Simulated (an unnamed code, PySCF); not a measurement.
Pair of molecules: H2O (SMILES O) (first 3 atoms) with H2O (SMILES O); geometry from B3LYP-D3(BJ)/def2-TZVP, rigid monomers moved along the line of their centres of mass till O1···H5 is 2.70 Å.
(charge 0, multiplicity 1):
```xyz
6

O     -0.09234     0.24595     0.60455
H      0.77792     0.27314     0.19175
H     -0.55069    -0.49809     0.19859
O      0.35161    -0.50698     4.16741
H      0.19142    -0.23092     3.25072
H     -0.04405     0.17849     4.71358
```

Counterpoise-corrected where a basis set is named; no monomer relaxation. Rows marked so take none.

Cores are frozen in the correlated methods. CBS: X⁻³ extrapolation of the correlation energy, Hartree–Fock from the larger set. Rows in 6-311+G** carry no dispersion term and start afresh at each structure.

Programs: the unnamed code with Gaussian orbitals; PySCF for 6-311+G** rows. Each number belongs to the level named beside it.

Question: Give the interaction energy at the level B3LYP/6-311+G** (no counterpoise).

Answer: -3.3 kcal/mol
